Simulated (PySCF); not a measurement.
Lewis adducts of Al(CH3)3. Gas-phase values, no solvent. One relaxed conformer stands for each flexible species; it need not be the lowest. Strings in code marks are SMILES.

Method: PySCF with M06-2X/def2-TZVP // PBE0-D3(BJ)/def2-SVP. Excitations are Tamm–Dancoff values on a coarser integration grid. The basis has no diffuse functions, so Rydberg states are missing or too high.

| species | HOMO (eV) | S1–T1 gap (TDA) (eV) | S1 oscillator strength |
|---|---|---|---|
| free Lewis acid (`[CH3][Al]([CH3])[CH3]`) | -8.72 | 0.30 | 0.000 |
| free base NH3 (`N`) | -9.31 | – | – |
| adduct with H2O | -8.09 | 0.14 | 0.015 |
| free base H2O | -10.86 | – | – |
| adduct with N(CH3)3 ([Al(CH3)3(N(CH3)3)]) | -7.96 | 0.22 | 0.081 |
| adduct with pyridine ([Al(CH3)3(pyridine)]) | -7.71 | 0.23 | 0.050 |
| free base pyridine (`c1ccncc1`) | -8.73 | 0.63 | 0.005 |
| adduct with CH3CN ([Al(CH3)3(CH3CN)]) | -7.69 | – | 0.000 |
| adduct with H2S ([Al(CH3)3(H2S)]) | -8.29 | 0.36 | 0.000 |
| free base H2S (`S`) | -8.69 | – | – |
| free base CH3OH (`CO`) | -9.59 | 0.35 | 0.000 |
| adduct with S(CH3)2 ([Al(CH3)3(S(CH3)2)]) | -8.11 | 0.38 | 0.000 |
